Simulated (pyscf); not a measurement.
PySCF, gas phase, ωB97X-D3(BJ)/def2-SVP geometries.

Task: Estimate by transition-state theory (the high-pressure limit) the rate constant of F–C(F)(F)–O–Si(F)(F)–F → O=C(F)–F + silicon tetrafluoride (F–Si(F)(F)–F) (singlet surface; C–F, O–Si broken, F–Si formed) at 900 K, with ωB97M-D3(BJ)/def2-TZVP energies (ideal gas, 1 atm, RRHO with modes under 100 cm⁻¹ raised to 100, one conformer, R ln 2 for chiral ones without a mode under 150 cm⁻¹; no tunnelling).

Result: The electronic barrier is 29.9 kcal/mol and the thermal terms add +0.7, so ΔG‡ = 30.6 kcal/mol. With k_BT/h = 1.88e+13 s⁻¹ and RT = 1.788 kcal/mol, k = 7.1e+05 s⁻¹, a half-life of 9.8e-07 s through this channel alone. Wigner's tunnelling factor for 298i cm⁻¹ would be 1.01. A shift of 1 kcal/mol in the barrier changes k by a factor 1.7. One saddle was located; it need not be the lowest between these sides.
